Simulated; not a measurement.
Job for the program: R-wB97X-V/def2-TZVPPD on CH4 (SMILES C). Files ending in .json are basis or fitting sets from the Basis Set Exchange.

Input:
```yaml
crystal:
  periodic: [false, false, false]
  atoms:
    - {symbol: C, position_ang: [-0.04126481, -0.03220200, 2.89106880]}
    - {symbol: H, position_ang: [-0.24453590, 0.98417122, 2.55127590]}
    - {symbol: H, position_ang: [0.03615963, -0.02557942, 3.97673058]}
    - {symbol: H, position_ang: [-0.85612581, -0.69793884, 2.60418399]}
    - {symbol: H, position_ang: [0.90164306, -0.38840593, 2.47512220]}
basis:
  gaussian:
    orbitals: def2-TZVPPD.json
hamiltonian:
  xc: {name: wB97X-V}
scf: {lower_state_search: off}
```

Task: Give the final energy of this run.

Result: -40.5165 hartree.
